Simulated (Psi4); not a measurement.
# C4H5F (SMILES C=CF.C#C) at B97-3c/def2-mTZVP (density fitting, counterpoise nocp, fragments set)

We compute the interaction energy of C4H5F. 

Program for the calculation: Psi4 1.11.

3 further runs of the same task are left out: 1 that didn't finish, 2 set aside as unsound or not needed. Runs told in other sessions of the task aren't counted.

### Step 1. The system as given

C4H5F has 10 atoms, charge 0, and is taken as a singlet. As SMILES, `C=CF.C#C`.

Bond lengths: C1–C2 1.316 Å, C2–F3 1.336 Å, C7–C8 1.197 Å, C1–H4 1.082 Å, C1–H5 1.081 Å, C2–H6 1.084 Å, C7–H9 1.065 Å, C8–H10 1.065 Å. Angles: C1–C2–F3 122.3°, C1–C2–H6 125.7°, F3–C2–H6 112.0°, C2–C1–H4 121.6°, C2–C1–H5 119.2°, C7–C8–H10 180.0°, C8–C7–H9 180.0°, H4–C1–H5 119.2°.

### Step 2. The interaction energy at B97-3c/def2-mTZVP (density fitting, counterpoise nocp, fragments set)

Input file job.in:

```
memory 1.6 GB

molecule geom {
  0 1
  C     -0.543200     0.087080    -0.435080
  C      0.483000    -0.005620     0.384320
  F      0.959200    -1.181720     0.803220
  H     -1.050900    -0.792620    -0.808880
  H     -0.887200     1.064780    -0.741980
  H      1.039100     0.828080     0.798420
  --
  0 1
  C      3.004100     2.516010    -0.488100
  C      3.263460     1.431120    -0.922360
  H      2.773390     3.481060    -0.101880
  H      3.494180     0.466060    -1.308580
  symmetry c1
  no_reorient
  no_com
}

set {
  reference rks
  screening schwarz
}

energy('b97-3c', bsse_type='nocp')
```

On the command line:

```console
psi4 job.in job.out -n 1
```

job.out:

```text
Psi4 1.11 release

  //>>>>>>>>>>>>>>>>>>>>>>>>>>>>>>>>>>>//
  //   ManyBody Setup: N-Body Levels 2 //
  //<<<<<<<<<<<<<<<<<<<<<<<<<<<<<<<<<<<//

    Model chemistry "(auto)" (§A):          3
        Number of 1-body computations:      2 (nocp: 2, cp: 0, vmfc_compute: 0)
        Number of 2-body computations:      1 (nocp: 1, cp: 0, vmfc_compute: 0)

    -----------------------------------------------------------------------
                               Psi4 1.11 release

    h
    h
    h

    -----------------------------------------------------------------------

    Memory:     1.5 GiB
    Threads:    1
                ecpint, einsums, f̶o̶r̶t̶e̶, gauxc, gcp, g̶d̶m̶a̶, geometric, g̶p̶u̶_̶d̶f̶c̶c̶,
                i̶n̶t̶e̶g̶r̶a̶t̶o̶r̶x̶x̶, i̶p̶i̶, libefp, m̶d̶i̶, m̶p̶2̶d̶, m̶r̶c̶c̶, ooo,
                o̶p̶e̶n̶f̶e̶r̶m̶i̶o̶n̶p̶s̶i̶4̶, pcmsolver, p̶s̶i̶4̶f̶o̶c̶k̶c̶i̶, p̶s̶i̶x̶a̶s̶,
                p̶y̶e̶i̶n̶s̶u̶m̶s̶, r̶e̶s̶p̶, s̶i̶m̶i̶n̶t̶, s̶n̶s̶m̶p̶2̶,
                v̶2̶r̶d̶m̶_̶c̶a̶s̶s̶c̶f̶

   => Loading Basis Set <=

    Name: DEF2-MTZVP
    Role: ORBITAL
    Keyword: BASIS

   => B973C: Empirical Dispersion <=

        s6 =       1.000000
        s8 =       1.500000
        a1 =       0.370000
        a2 =       4.100000
        s9 =       1.000000

         ---------------------------------------------------------
                                   SCF
                              RKS Reference
                        1 Threads,   1525 MiB Core
         ---------------------------------------------------------

  ==> Geometry <==

    Molecular point group: c1
    Full point group: C1

    Geometry (in Bohr), charge = 0, multiplicity = 1:

       Center              X                  Y                   Z               Mass
    ------------   -----------------  -----------------  -----------------  -----------------
         C           -1.026499231349     0.164557351005    -0.822182042664    12.000000000000
         C            0.912737718596    -0.010620260825     0.726259544536    12.000000000000
         F            1.812625299539    -2.233127156976     1.517865818490    18.998403162730
         H           -1.985913185244    -1.497834721560    -1.528561668360     1.007825032230
         H           -1.676565018506     2.012142583865    -1.402138990567     1.007825032230
         H            1.963614416963     1.564844409969     1.508795133088     1.007825032230

  Running in c1 symmetry.

  Rotational constants: A =      2.11151  B =      0.25512  C =      0.22762 [cm^-1]
  Rotational constants: A =  63301.35727  B =   7648.29551  C =   6823.81757 [MHz]
  Nuclear repulsion =   67.793297819281790

  Charge       = 0
  Multiplicity = 1
  Electrons    = 24
  Nalpha       = 12
  Nbeta        = 12

  ==> Algorithm <==

  SCF Algorithm Type is DF.
  DIIS enabled.
  MOM disabled.
  Fractional occupation disabled.
  Guess Type is SAD.
  Energy threshold   = 1.00e-06
  Density threshold  = 1.00e-06
  Integral threshold = 1.00e-12

  ==> Primary Basis <==

  Basis Set: DEF2-MTZVP
    Blend: DEF2-MTZVP
    Number of shells: 36
    Number of basis functions: 66
    Number of Cartesian functions: 69
    Spherical Harmonics?: true
    Max angular momentum: 2

  ==> DFT Potential <==

   => LibXC <=

    Version 7.1.2

   => Composite Functional: B973C <=

    Deriv               =              1
    GGA                 =           TRUE
    Meta                =          FALSE

    Exchange Hybrid     =          FALSE
    MP2 Hybrid          =          FALSE

   => Exchange-Correlation Functionals <=

   => LibXC Density Thresholds  <==

    XC_GGA_XC_B97_3C:  1.00E-14

   => Molecular Quadrature <=

    Radial Scheme          =       TREUTLER
    Pruning Scheme         =           NONE
    Nuclear Scheme         =       TREUTLER

    Blocking Scheme        =         OCTREE
    BS radius alpha        =              1
    Pruning alpha          =              1
    Radial Points          =             75
    Spherical Points       =            302
    Total Points           =         130867
    Total Blocks           =           1057
    Max Points             =            256
    Max Functions          =             65
    Weights Tolerance      =       1.00E-15

   => Loading Basis Set <=

    Name: (DEF2-MTZVP AUX)
    Role: JKFIT
    Keyword: DF_BASIS_SCF

  ==> Integral Setup <==

  DFHelper Memory: AOs need 0.011 GiB; user supplied 0.900 GiB.
  SCF_SUBTYPE=INCORE selected. In-core MEM_DF algorithm will be used.
  Using in-core AOs.

  ==> MemDFJK: Density-Fitted J/K Matrices <==

    J tasked:                   Yes
    K tasked:                    No
    wK tasked:                   No
    Memory [MiB]:               922
    Algorithm:                 Core
    Schwarz Cutoff:           1E-12
    Mask sparsity (%):       0.5510
    Fitting Condition:        1E-10

   => Auxiliary Basis Set <=

  Basis Set: (DEF2-MTZVP AUX)
    Blend: DEF2-UNIVERSAL-JKFIT
    Number of shells: 93
    Number of basis functions: 281
    Number of Cartesian functions: 331
    Spherical Harmonics?: true
    Max angular momentum: 4

  Cached 100.0% of DFT collocation blocks in 0.217 [GiB].

  Minimum eigenvalue in the overlap matrix is 7.9247985744E-04.
  Reciprocal condition number of the overlap matrix is 1.1806107408E-04.
    Using symmetric orthogonalization.

  ==> Pre-Iterations <==

  SCF Guess: Superposition of Atomic Densities via on-the-fly atomic UHF (no occupation information).

   -------------------------
    Irrep   Nso     Nmo
   -------------------------
     A         66      66
   -------------------------
    Total      66      66
   -------------------------

  ==> Iterations <==

[... 2 lines left out ...]
   @DF-RKS iter SAD:  -177.29188553938573   -1.77292e+02   0.00000e+00
[... 1 line left out ...]
   @DF-RKS iter   2:  -177.13597142383728    2.98569e-01   1.49783e-02 DIIS/ADIIS
[... 1 line left out ...]
   @DF-RKS iter   4:  -177.74604589922745   -2.11009e-02   2.01556e-03 DIIS/ADIIS
[... 1 line left out ...]
   @DF-RKS iter   6:  -177.75406097898440   -1.27515e-04   1.51921e-04 DIIS/ADIIS
[... 1 line left out ...]
   @DF-RKS iter   8:  -177.75410031633925   -1.00066e-06   2.33643e-06 DIIS
[... 1 line left out ...]
  Energy and wave function converged.
[... 30 lines left out ...]
  @DF-RKS Final Energy:  -177.75410032977612
[... 4 lines left out ...]
    One-Electron Energy =                -377.7156377477434717
[... 1 line left out ...]
    DFT Exchange-Correlation Energy =     -22.2627197532355510
[... 1 line left out ...]
    VV10 Nonlocal Energy =                  0.0000000000000000
[... 15 lines left out ...]
 Dipole X            :        -14.0805118           13.9321948           -0.1483170
[... 1 line left out ...]
 Dipole Z            :        -11.7975671           11.6633519           -0.1342153
[... 125 lines left out ...]
                           Total Energy        Delta E     RMS |[F,P]|
[... 2 lines left out ...]
   @DF-RKS iter   1:   -77.01680922722164   -2.97896e-01   1.59814e-02 DIIS/ADIIS
[... 1 line left out ...]
   @DF-RKS iter   3:   -77.28567235896597   -4.42518e-01   5.16276e-04 DIIS/ADIIS
[... 1 line left out ...]
   @DF-RKS iter   5:   -77.28600035614176   -1.04859e-05   1.06205e-05 DIIS
[... 1 line left out ...]
   @DF-RKS iter   7:   -77.28600047994965   -2.23755e-08   4.27492e-06 DIIS
[... 1 line left out ...]
  Energy and wave function converged.
[... 12 lines left out ...]
  @DF-RKS Final Energy:   -77.28600049853659
[... 4 lines left out ...]
    One-Electron Energy =                -152.1243800624655478
[... 1 line left out ...]
    DFT Exchange-Correlation Energy =     -11.4270368411327130
[... 1 line left out ...]
    VV10 Nonlocal Energy =                  0.0000000000000000
[... 15 lines left out ...]
 Dipole X            :        -82.9078179           82.9078220            0.0000042
[... 1 line left out ...]
 Dipole Z            :         18.6576823          -18.6576818            0.0000005
[... 30 lines left out ...]
    Geometry (in Bohr), charge = 0, multiplicity = 1:

       Center              X                  Y                   Z               Mass
    ------------   -----------------  -----------------  -----------------  -----------------
         C           -1.026499231349     0.164557351005    -0.822182042664    12.000000000000
         C            0.912737718596    -0.010620260825     0.726259544536    12.000000000000
         F            1.812625299539    -2.233127156976     1.517865818490    18.998403162730
[... 6 lines of this table left out ...]
         H            6.603043233052     0.880725758031    -2.472857813252     1.007825032230

  Running in c1 symmetry.

  Rotational constants: A =      0.20524  B =      0.04345  C =      0.03781 [cm^-1]
  Rotational constants: A =   6153.07106  B =   1302.50170  C =   1133.53662 [MHz]
  Nuclear repulsion =  137.456311452792335

  Charge       = 0
  Multiplicity = 1
  Electrons    = 38
  Nalpha       = 19
  Nbeta        = 19

  ==> Primary Basis <==

  Basis Set: DEF2-MTZVP
    Blend: DEF2-MTZVP
    Number of shells: 60
    Number of basis functions: 110
    Number of Cartesian functions: 115
    Spherical Harmonics?: true
    Max angular momentum: 2

   => Molecular Quadrature <=

    Radial Scheme          =       TREUTLER
    Pruning Scheme         =           NONE
    Nuclear Scheme         =       TREUTLER

    Blocking Scheme        =         OCTREE
    BS radius alpha        =              1
    Pruning alpha          =              1
    Radial Points          =             75
    Spherical Points       =            302
    Total Points           =         216936
    Total Blocks           =           1674
    Max Points             =            256
    Max Functions          =            103
    Weights Tolerance      =       1.00E-15

  ==> Integral Setup <==

  DFHelper Memory: AOs need 0.044 GiB; user supplied 0.634 GiB.
  SCF_SUBTYPE=INCORE selected. In-core MEM_DF algorithm will be used.
  Using in-core AOs.

  ==> MemDFJK: Density-Fitted J/K Matrices <==

    J tasked:                   Yes
    K tasked:                    No
    wK tasked:                   No
    Memory [MiB]:               649
    Algorithm:                 Core
    Schwarz Cutoff:           1E-12
    Mask sparsity (%):       5.9008
    Fitting Condition:        1E-10

   => Auxiliary Basis Set <=

  Basis Set: (DEF2-MTZVP AUX)
    Blend: DEF2-UNIVERSAL-JKFIT
    Number of shells: 155
    Number of basis functions: 467
    Number of Cartesian functions: 549
    Spherical Harmonics?: true
    Max angular momentum: 4

  Cached 100.0% of DFT collocation blocks in 0.484 [GiB].

  Minimum eigenvalue in the overlap matrix is 5.8503779567E-05.
  Reciprocal condition number of the overlap matrix is 8.5363331952E-06.
    Using symmetric orthogonalization.

  ==> Pre-Iterations <==

  SCF Guess: Superposition of Atomic Densities via on-the-fly atomic UHF (no occupation information).

   -------------------------
    Irrep   Nso     Nmo
   -------------------------
     A        110     110
   -------------------------
    Total     110     110
   -------------------------

  ==> Iterations <==

                           Total Energy        Delta E     RMS |[F,P]|

   @DF-RKS iter SAD:  -254.03398679643814   -2.54034e+02   0.00000e+00
   @DF-RKS iter   1:  -254.45940400921245   -4.25417e-01   9.67545e-03 DIIS/ADIIS
   @DF-RKS iter   2:  -254.01663389883484    4.42770e-01   1.18024e-02 DIIS/ADIIS
   @DF-RKS iter   3:  -255.00896807647919   -9.92334e-01   2.44451e-03 DIIS/ADIIS
   @DF-RKS iter   4:  -255.02577829298448   -1.68102e-02   1.66925e-03 DIIS/ADIIS
   @DF-RKS iter   5:  -255.04092512174810   -1.51468e-02   3.02021e-04 DIIS/ADIIS
   @DF-RKS iter   6:  -255.04128783980974   -3.62718e-04   1.67600e-04 DIIS/ADIIS
   @DF-RKS iter   7:  -255.04142448912964   -1.36649e-04   7.02439e-05 DIIS
   @DF-RKS iter   8:  -255.04145264341892   -2.81543e-05   1.78505e-05 DIIS
   @DF-RKS iter   9:  -255.04145446708858   -1.82367e-06   4.31629e-06 DIIS
   @DF-RKS iter  10:  -255.04145457541429   -1.08326e-07   6.34203e-07 DIIS
  Energy and wave function converged.

  ==> Post-Iterations <==

   Electrons on quadrature grid:
      Ntotal   =   37.9999983388 ; deviation = -1.661e-06

    Orbital Energies [Eh]
    ---------------------

    Doubly Occupied:

       1A    -24.251291     2A     -9.969407     3A     -9.904763
       4A     -9.902383     5A     -9.888115     6A     -1.132757
       7A     -0.702273     8A     -0.692536     9A     -0.550146
      10A     -0.523896    11A     -0.476438    12A     -0.455687
      13A     -0.432144    14A     -0.404545    15A     -0.364584
      16A     -0.321616    17A     -0.265093    18A     -0.264819
      19A     -0.229664

    Virtual:

      20A     -0.020483    21A     -0.003591    22A     -0.002898
      23A      0.044401    24A      0.056649    25A      0.072449
      26A      0.078362    27A      0.090948    28A      0.119197
[... 26 lines of this table left out ...]
     107A     21.295106   108A     21.884281   109A     22.019704
     110A     56.619416

    Final Occupation by Irrep:
              A
    DOCC [    19 ]
    NA   [    19 ]
    NB   [    19 ]

  @DF-RKS Final Energy:  -255.04145457541429

   => Energetics <=

    Nuclear Repulsion Energy =            137.4563114527923346
    One-Electron Energy =                -619.5240066698353303
    Two-Electron Energy =                 260.7608199841357077
    DFT Exchange-Correlation Energy =     -33.6947706466651340
    Empirical Dispersion Energy =          -0.0398086958418608
    VV10 Nonlocal Energy =                  0.0000000000000000
    Total Energy =                       -255.0414545754142921

Computation Completed

Properties will be evaluated at   0.000000,   0.000000,   0.000000 [a0]

Properties computed using the SCF density matrix

 Multipole Moments:

 ------------------------------------------------------------------------------------
     Multipole            Electronic (a.u.)      Nuclear  (a.u.)        Total (a.u.)
 ------------------------------------------------------------------------------------

 L = 1.  Multiply by 2.5417464519 to convert [e a0] to [Debye]
 Dipole X            :        -96.9317186           96.8400169           -0.0917018
 Dipole Y            :        -34.6315106           35.1175743            0.4860637
 Dipole Z            :          6.8439726           -6.9943299           -0.1503574
 Magnitude           :                                                    0.5169859

 ------------------------------------------------------------------------------------

	total time  =          8 seconds =       0.13 minutes

    Psi4 run time: 0:00:08.07

  //>>>>>>>>>>>>>>>>>>>>>>>>>>>>>>>>>>>//
  //          ManyBody Results         //
  //<<<<<<<<<<<<<<<<<<<<<<<<<<<<<<<<<<<//

   ==> N-Body: Non-Counterpoise Corrected (NoCP) energies <==

              MC n-Body  Total Energy            Interaction Energy                          N-body Contribution to Interaction Energy
                         [Eh]                    [Eh]                  [kcal/mol]            [Eh]                  [kcal/mol]
              §A  1     -255.040100828313        0.000000000000        0.000000000000        0.000000000000        0.000000000000
     FULL/RTN §A  2     -255.041454575414       -0.001353747102       -0.849489131337       -0.001353747102       -0.849489131337

   MC Legend: §A: "(auto)"

    Psi4 run time: 0:00:16.30

[set-up sections that repeat, and orbital energies of the middle runs, are left out above]
```

It took 18 s on 1 thread of Intel Xeon at 2.60GHz (Ice Lake), shared host; peak memory 0.78 GiB.

### Step 3. Summary of results

At B97-3c/def2-mTZVP (density fitting, counterpoise nocp, fragments set):

| quantity | value |
| --- | --- |
| interaction energy | -3.55 kJ/mol |
